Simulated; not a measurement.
Pulling on the C1–C2 bond in C2H2 (SMILES C#C) (multiplicity 1 held, fragments rigid). Energies count from the point at 1.197 Å.
Geometry at that point (charge 0, multiplicity 1):
```xyz
4

C      0.000     0.000    -0.598
C      0.000     0.000     0.598
H      0.000     0.000    -1.661
H      0.000     0.000     1.661
```

R- and RO- levels are restricted; in cc, def2 and unpolarised 6-31G sets they are followed outwards from rest. Unrestricted levels (U-) break spin symmetry where that is lower. Left out are points that failed, MP2 points that dive below the minimum, coupled-cluster points behind a jump of the amplitudes or a sharp parting from full CI or MRCI, small-basis points behind a change of solution, and semi-empirical points at long bonds. Levels need not reach the same state.

Correlated levels freeze the cores.

Codes used: the program with Gaussian orbitals. Each number belongs to the level named beside it.

Energies in kJ/mol.

| R (Å) | R-r2SCAN/cc-pVTZ | R-B3LYP/cc-pVTZ | R-MP2/cc-pVTZ | U-MP2/cc-pVTZ | R-SCS-MP2/cc-pVTZ | R-CCSD(T)/cc-pVTZ |
|---|---|---|---|---|---|---|
| 0.957 | 497 | 487 | 524 | 524 | 522 | 525 |
| 1.077 | 98 | 94 | 112 | 112 | 111 | 111 |
| 1.197 | 0 | 0 | 0 | 0 | 0 | 0 |
| 1.316 | 58 | 61 | 41 | 138 | 43 | 45 |
| 1.436 | 192 | 197 | 154 | 328 | 159 | 164 |
| 1.616 | 445 | 453 | 361 | 562 | 371 | 388 |
| 1.795 | 698 | 709 | 547 | 753 | 566 | 602 |
| 2.094 | 1055 | 1071 | 736 | 972 | 774 | 833 |
| 2.394 | 1316 | 1339 | 750 | 1065 | 814 | 758 |
| 2.753 | 1525 | 1558 | 562 | 1100 | 667 | 219 |
| 3.231 | 1685 | 1731 | 46 | 1111 | 216 | -293 |
| 3.830 | 1777 | 1841 | left out | 1114 | left out | left out |

Doubts at one or more of the structures used: a restricted determinant that unrestricted orbitals would lower (R-r2SCAN/cc-pVTZ, R-B3LYP/cc-pVTZ, R-MP2/cc-pVTZ, R-SCS-MP2/cc-pVTZ, R-CCSD(T)/cc-pVTZ); a spin-contaminated determinant (U-MP2/cc-pVTZ); other coupled-cluster roots lie near (R-CCSD(T)/cc-pVTZ); T1 above 0.05 (R-CCSD(T)/cc-pVTZ).
